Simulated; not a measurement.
Start from `FCC1CC1` and change one atom or group to get `FCC1(F)CC1`.

PBE0-D4/def2-TZVP geometries, multiplicity 1. Each molecule was computed in one conformer, which needn't be the lowest.

```
                                      property  `FCC1CC1`
size of the dipole moment (PBE/def2-TZVPP) / D       1.80
         HOMO energy (ωB97M-V/def2-TZVPP) / eV     -10.77
           HOMO energy (B3LYP/def2-TZVPP) / eV      -8.25
         HOMO–LUMO gap (B3LYP/def2-TZVPP) / eV       9.43
       HOMO–LUMO gap (ωB97M-V/def2-TZVPP) / eV      13.77
             HOMO energy (PBE/def2-TZVPP) / eV      -7.11
```

Q: What does the change do to each property? (An estimate is asked.)

A: The calculation gave: 
```tsv
property	`FCC1(F)CC1`	shift
size of the dipole moment (PBE/def2-TZVPP) / D	0.28	-1.52
HOMO energy (ωB97M-V/def2-TZVPP) / eV	-10.49	0.28
HOMO energy (B3LYP/def2-TZVPP) / eV	-7.97	0.28
HOMO–LUMO gap (B3LYP/def2-TZVPP) / eV	9.11	-0.32
HOMO–LUMO gap (ωB97M-V/def2-TZVPP) / eV	13.60	-0.17
HOMO energy (PBE/def2-TZVPP) / eV	-6.73	0.38
```

With PBE0 the HOMO rises by 0.29 eV and the LUMO falls by 0.08 eV, so the gap narrows by about 0.37 eV. PBE moves the HOMO by 0.38 eV and ωB97M-V by 0.28 eV. Dipoles are sizes alone; their direction can turn.

B3LYP here is the variant with VWN-RPA as its local correlation; programs differ in this.

Positive LUMOs are unbound, so they and the gaps depend on the basis.

Wall-clock times of runs on species here (12 atoms): PBE0-D4/def2-TZVPP single point (2 runs), 2.4 to 2.6 s each; B97M-V/def2-TZVPP single point, 8.5 s; wB97M-V/def2-TZVPP single point (2 runs), 9 to 9.5 s each; PBE0-D4/def2-TZVP relaxation (2 runs), 20 to 22 s each; PBE0-D4/def2-TZVP vibrational analysis, 2.2 min. They ran on 4 threads of Arm Neoverse V1 or Arm Neoverse V2 (where recorded). Some hosts were shared with other jobs. The program was a development build.
